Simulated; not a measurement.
Input (RI-MP2/aug-cc-pVQZ):
A basis named .json is the Basis Set Exchange file of that set.

Input:
```yaml
crystal:
  periodic: [false, false, false]
  atoms:
    - {symbol: B, position_ang: [-0.00000000, -0.00000000, -0.81316170]}
    - {symbol: F, position_ang: [0.00000000, 0.00000000, 0.45175650]}
basis:
  gaussian:
    orbitals: aug-cc-pVQZ
    fitting: {mean_field: def2-universal-jkfit, correlation: aug-cc-pVQZ-RIFIT.json}
total_charge: 1
magnetization: {spin_polarized: true, initial_magnetization: 1}
correlation: {method: mp2, electrons: outside_noble_gas}
```

End of the output:

```
integrals: 0.05 GiB planned
152 factors; integrals over basis functions are off by at most 1.4e0 eV
336 factors; integrals over basis functions are off by at most 7.1e-1 eV
mean field: 0.25 GiB planned
mean field evaluation 1: about -3360.5082 eV, gradient 5.2e1 eV
mean field evaluation 2: about -3363.7532 eV, gradient 4.3e1 eV
mean field evaluation 4: about -3368.7648 eV, gradient 1.1e0 eV
mean field evaluation 8: about -3368.7818 eV, gradient 1.8e-6 eV
mean field evaluation 16: about -3364.5259 eV, gradient 5.8e0 eV
mean field -3368.78179782 eV, -123.8004476276 hartree, gradient 1.8e-6 eV, S^2 0.753301; 3 other end points of the search recorded, 0 dependent functions left out
2 core orbitals not correlated
reference -3368.78179782 eV, -123.8004476276 hartree; 5, 4 occupied and 153, 154 virtual orbitals, 336 factors
second order -8.72603452 eV of doubles, -0.00000000 eV of singles
Total energy: -3377.50783234 eV, -124.1211234814 hartree
```

This state (charge 1, doublet) is run at the relaxed geometry of the species with charge 0 and multiplicity 1.
